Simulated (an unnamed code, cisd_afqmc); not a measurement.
System: Cu, charge 0, doublet.

Quantity: first ionisation energy (Cu+ (singlet) against Cu (doublet)), in eV. Radicals and triplets start from unrestricted determinants; spin-orbit coupling is neglected. The -DK rows take neutral Cu in its true ground configuration, 3d10 4s1. Hartree-Fock in cc-pwCVTZ-DK wrongly puts 3d9 4s2 lower, so the HF value there isn't taken from the lowest Hartree-Fock state of the atom. The -DK rows use spin-free X2C, correlate 3s3p of the metal (1s2s2p frozen) and give its partners the cc-pVXZ-DK valence sets. AFQMC is phaseless with a CISD trial state; ± is one standard error, without the phaseless bias. Outlying blocks are dropped, and bars are widened where a walk drifts. Over all cases where full CI ran beside it in this data, AFQMC minus full CI had a median of +0.1 mEh and passed +0.4 mEh in a tenth of the cases. CBS(X,Y): correlation extrapolated as X^-3, Hartree-Fock from the larger set. A bracket is a step between two methods taken in the basis named. The functionals are non-relativistic, so their misses hold any scalar relativity. Double hybrids freeze cores in their MP2 part.

Measured: 7.73 eV (NIST values in pymatgen's periodic table), between the lowest fine-structure levels.

| level | program | first ionisation energy (eV) | error against that value |
|---|---|---|---|
| HF/cc-pwCVTZ-DK | unnamed code | 6.57 | -1.16 |
| HF/cc-pwCVQZ-DK | unnamed code | 6.58 | -1.15 |
| PBE/def2-TZVPD | unnamed code | 8.16 | 0.43 |
| B2PLYP/def2-TZVPD | unnamed code | 7.65 | -0.08 |
| B2GP-PLYP/def2-TZVPD | unnamed code | 7.51 | -0.22 |
| CCSD/aug-cc-pwCVTZ-DK | unnamed code | 7.52 | -0.21 |
| CCSD/cc-pwCVQZ-DK | unnamed code | 7.46 | -0.27 |
| AFQMC/CISD/cc-pwCVTZ-DK | cisd_afqmc | 7.38 ± 0.02 | -0.35 |
| CCSD(T)/CBS(cc-pwCVTZ-DK,cc-pwCVQZ-DK) + [AFQMC/CISD - CCSD(T)]/cc-pwCVTZ-DK | unnamed code + cisd_afqmc | 7.62 ± 0.02 | -0.11 |

The last row lies 0.11 eV below the measured value, well outside its statistical bar. That bar leaves out the phaseless bias and what the basis sets and their extrapolation miss, so the gap is a miss of the calculation, not a doubt about the measurement.

The unnamed code is an electronic-structure program.
